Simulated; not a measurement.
The input, for the program:

```yaml
crystal:
  periodic: [false, false, false]
  atoms:
    - {symbol: B, position_ang: [0.000000, -0.124086, 1.474831]}
    - {symbol: Al, position_ang: [0.000000, 0.030857, -4.126026]}
    - {symbol: H, position_ang: [0.000000, 0.093229, 2.651196]}
basis:
  gaussian: {orbitals: 6-31G}
magnetization: {spin_polarized: false, initial_magnetization: 1}
correlation: {active_space: {ras: {orbitals: [3, 1, 14], electrons: 7, max_holes: 2, max_particles: 2}, fixed_orbitals: true}}
output: {forces: true}
```

```sh
$ dft run in.yaml --threads 1 --pin off --events-out ev --progress --plain --max-ram 2393MiB
```

Log:

```
296 factors; integrals over basis functions are off by at most 2.7e-4 eV
mean field evaluation 1: about -7263.4407 eV, gradient 7.0e0 eV
mean field evaluation 2: about -7263.4523 eV, gradient 7.1e0 eV
mean field evaluation 4: about -7264.4378 eV, gradient 6.4e-1 eV
mean field evaluation 8: about -7264.4402 eV, gradient 1.8e-1 eV
mean field evaluation 16: about -7264.4481 eV, gradient 5.3e-2 eV
mean field evaluation 32: about -7264.4557 eV, gradient 9.4e-6 eV
mean field evaluation 64: about -7264.4557 eV, gradient 2.8e-4 eV
mean field evaluation 96: about -7264.4557 eV, gradient 1.4e-3 eV
mean field evaluation 128: about -7264.4553 eV, gradient 9.7e-4 eV
mean field -7264.45567334 eV, -266.9638219705 hartree, gradient 2.9e-7 eV, S^2 0.750000; 10 other end points of the search recorded, 0 dependent functions left out
reference -7264.45567334 eV, -266.9638219705 hartree; 10, 9 occupied and 14, 15 virtual orbitals, 296 factors
state -7266.73969110 eV, -267.0477580748 hartree
the calculation of the forces begins
Total energy: -7266.73969110 eV, -267.0477580748 hartree
Atom 0 at     0.000000    -0.124086     1.474831 Å, force    -0.000000    -0.229852    -1.306925 eV/Å
Atom 1 at     0.000000     0.030857    -4.126026 Å, force    -0.000000    -0.001684     0.035439 eV/Å
Atom 2 at     0.000000     0.093229     2.651196 Å, force     0.000000     0.231536     1.271486 eV/Å
Dipole moment:    -0.000000     0.041997     0.285772 e Å
```

Forces (eV/Å):
```
B    0.000 -0.230 -1.307
Al   0.000 -0.002  0.035
H    0.000  0.232  1.271
```

Ran on 1 thread of Arm Neoverse V2, shared host: 0.6 s wall, 0.07 GiB peak host memory.
